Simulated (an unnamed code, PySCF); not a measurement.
Wanted: the gas-phase enthalpy of formation of C[C@H](F)C(=O)O at 298 K. Reaction (SMILES): C[C@H](F)C(=O)O + 4 C (CH4) → C=O (CH2O) [formaldehyde] + 2 CC (C2H6) + CF (CH3F) [fluoromethane] + CO (CH4O); bond separation energy.

Structures are relaxed separately at B3LYP-D3(BJ)/def2-TZVP in the unnamed code, one conformer each, not searched for the lowest. Correlated levels leave the core frozen unless marked. Open shells are spin-unrestricted. No spin-orbit coupling. Non-relativistic. Basis-set limits of correlation are two-point, X^-3; Hartree-Fock from the larger set. [CCSD(T)-MP2]/basis is that difference in the basis named. Thermal terms are rigid-rotor harmonic-oscillator values from B3LYP-D3(BJ) frequencies (unnamed code or PySCF) at 298.15 K and 1 atm. 1 Eh = 627.5095 kcal/mol. PBE is always shown; the other two functionals were drawn at random. The atomisation route leaves out scalar relativity and anharmonic zero-point terms, the atoms' spin-orbit terms, and in the frozen-core level the core correlation. Atomic data: G2/97 table in ASE.

Tabulated enthalpies of formation of the partners: C (CH4) -17.8 kcal/mol, ATcT 1.112; C=O (CH2O) -26.1 kcal/mol, ATcT 1.112; CC (C2H6) -20.0 kcal/mol, ATcT 1.112; CF (CH3F) -56.5 kcal/mol, ATcT 1.112; CO (CH4O) -48.0 kcal/mol, ATcT 1.112.

| level | computed ΔH of the reaction (kcal/mol) | ΔHf by atomisation and measured atoms (kcal/mol) |
|---|---|---|
| PBE/def2-TZVPD (unnamed code) | 51.7 | -185.3 |
| B3LYP-D3(BJ)/def2-TZVPD (unnamed code + dftd3) | 50.2 | -147.8 |
| wB97M-V/def2-TZVPD (unnamed code) | 51.8 | -152.9 |
| RI-MP2/CBS(cc-pVTZ,cc-pVQZ)+[CCSD(T)-MP2]/cc-pVTZ (unnamed code) | 50.7 | -151.0 |

**Question.** Derive ΔHf from the reaction at each level, and compare how far the levels part by the two routes.

**Answer.** 
The partners sum to -99.4 kcal/mol (products minus other reactants), so ΔHf = (-99.4 - ΔH):
- PBE/def2-TZVPD: -151.1
- B3LYP-D3(BJ)/def2-TZVPD: -149.6
- wB97M-V/def2-TZVPD: -151.2
- RI-MP2/CBS(cc-pVTZ,cc-pVQZ)+[CCSD(T)-MP2]/cc-pVTZ: -150.1
All levels span 1.6 kcal/mol by the reaction and 37.5 by atomisation; without PBE they span 1.6 and 5.1. The target has no sound value in the tables used.
